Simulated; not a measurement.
The input, for the program:

```yaml
crystal:
  periodic: [false, false, false]
  atoms:
    - {symbol: C, position_ang: [0.000000, 0.000000, 0.644474]}
    - {symbol: Li, position_ang: [0.000000, 0.000000, -1.495526]}
    - {symbol: H, position_ang: [0.000000, 0.876160, 1.309529]}
    - {symbol: H, position_ang: [0.000000, -0.876160, 1.309529]}
basis:
  gaussian: {orbitals: 6-31G, fitting: {mean_field: def2-universal-jkfit}}
magnetization: {spin_polarized: false, initial_magnetization: 1}
correlation: {active_space: {window: {electrons: 2, orbitals: 200}}}
```

```sh
$ dft run in.yaml --threads 1 --pin off --events-out ev --progress --plain --max-ram 2393MiB
```

Q: One thing in this input was set wrong on purpose, beside settings that are merely unusual. What is the gravest fault, and what does the program do?

A: Impossible active window. How the run ends: stopped by an error.
```
162 factors; integrals over basis functions are off by at most 4.8e-2 eV
mean field evaluation 1: about -1260.8708 eV, gradient 1.8e1 eV
mean field evaluation 2: about -1257.5525 eV, gradient 2.5e1 eV
mean field evaluation 4: about -1261.8328 eV, gradient 4.1e0 eV
mean field evaluation 8: about -1261.9245 eV, gradient 1.7e-4 eV
mean field evaluation 16: about -1260.1277 eV, gradient 1.2e0 eV
mean field -1261.92453947 eV, -46.3748714623 hartree, gradient 1.8e-6 eV, S^2 0.750000; 3 other end points of the search recorded, 0 dependent functions left out
reference -1261.92453947 eV, -46.3748714623 hartree; 6, 5 occupied and 16, 17 virtual orbitals, 162 factors
Error: 2 electrons in 200 orbitals form no window around the highest filled level of the reference
```

Cost: the run behind this (4 atoms in its input) lasted 0.12 s of wall time on one thread of AMD EPYC 7B13. The host was shared with other jobs. The program was a development build.
